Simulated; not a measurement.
Zero-point energy: HF/6-31G* against CCSD(T) for 8 period-2 species (kcal/mol; each level at its own relaxed geometries; where no basis is named, def2-TZVP; correlated levels with the program's default frozen cores; DFT functionals carry a dispersion term only where D3 is named; B3LYP without a tag has the VWN-RPA local term). [CH3O]+ is protonated formaldehyde, H2C=OH+, and [H3O2]+ is protonated hydrogen peroxide, HO-OH2+.

```tsv
species	quantity	HF/6-31G*
hydrogen peroxide, singlet	harmonic zero-point energy	18.38
[CH3]+, singlet	harmonic zero-point energy	21.15
[NH4]+, singlet	harmonic zero-point energy	33.43
[CH3O]+, singlet	harmonic zero-point energy	27.49
hydronium, singlet	harmonic zero-point energy	23.04
[H3O2]+, singlet	harmonic zero-point energy	26.92
BH2(OH), singlet	harmonic zero-point energy	23.62
[BFH]+, singlet	harmonic zero-point energy	9.07
```

### Question
Predict the sign and size of the difference between HF/6-31G* and CCSD(T) for these rows.

### Answer
Over these rows HF/6-31G* lies above CCSD(T) in 8 and below it in 0. Mean signed difference +1.63 kcal/mol (median +1.68), mean absolute 1.63 kcal/mol. Range: +0.53 ([BFH]+, singlet) to +2.33 ([NH4]+, singlet); the mean absolute value is 7.7 % of the mean CCSD(T) value. Mean absolute difference of the other levels: B3LYP/6-31G* 0.08. Closest to frozen-core CCSD(T)/def2-TZVP on these rows: B3LYP/6-31G* (levels within 20 % of the best count alike).

```json
[
 {"species": "hydrogen peroxide, singlet", "quantity": "harmonic zero-point energy", "HF/6-31G*": "18.38", "B3LYP/6-31G*": "16.47", "CCSD(T)": "16.48", "HF/6-31G* − CCSD(T)": "+1.90"},
 {"species": "[CH3]+, singlet", "quantity": "harmonic zero-point energy", "HF/6-31G*": "21.15", "B3LYP/6-31G*": "19.84", "CCSD(T)": "19.69", "HF/6-31G* − CCSD(T)": "+1.46"},
 {"species": "[NH4]+, singlet", "quantity": "harmonic zero-point energy", "HF/6-31G*": "33.43", "B3LYP/6-31G*": "31.29", "CCSD(T)": "31.10", "HF/6-31G* − CCSD(T)": "+2.33"},
 {"species": "[CH3O]+, singlet", "quantity": "harmonic zero-point energy", "HF/6-31G*": "27.49", "B3LYP/6-31G*": "25.52", "CCSD(T)": "25.50", "HF/6-31G* − CCSD(T)": "+1.99"},
 {"species": "hydronium, singlet", "quantity": "harmonic zero-point energy", "HF/6-31G*": "23.04", "B3LYP/6-31G*": "21.53", "CCSD(T)": "21.72", "HF/6-31G* − CCSD(T)": "+1.32"},
 {"species": "[H3O2]+, singlet", "quantity": "harmonic zero-point energy", "HF/6-31G*": "26.92", "B3LYP/6-31G*": "24.64", "CCSD(T)": "24.72", "HF/6-31G* − CCSD(T)": "+2.19"},
 {"species": "BH2(OH), singlet", "quantity": "harmonic zero-point energy", "HF/6-31G*": "23.62", "B3LYP/6-31G*": "22.32", "CCSD(T)": "22.28", "HF/6-31G* − CCSD(T)": "+1.34"},
 {"species": "[BFH]+, singlet", "quantity": "harmonic zero-point energy", "HF/6-31G*": "9.07", "B3LYP/6-31G*": "8.56", "CCSD(T)": "8.54", "HF/6-31G* − CCSD(T)": "+0.53"}
]
```

CCSD(T) is a level with limits of its own, so these are differences from it and not errors. How the rows were picked: each rests on the lowest structure that CCSD(T) found for a species, here main-group singlets alone, and only if it has the bonds drawn (isomer and cluster sets apart). 13 such values of this class stand on points that pass the checks (modes over 15 cm⁻¹, clear bonding, no singlet with degenerate open orbitals and, where defined, T1 under 0.022 for singlets or 0.03 for open shells and <S²> within 0.1 of the pure value); d metals and atoms beyond krypton are not taken. For 11 of them HF/6-31G* reaches like points (same bonds, angles within 12°, torsions within 30°, angle sums at three-coordinate atoms within 8°) that pass too; the other 2 are left out, so the spread may be understated. These 8, one a species, are a random draw from those not tabulated elsewhere. Differences are taken before rounding.
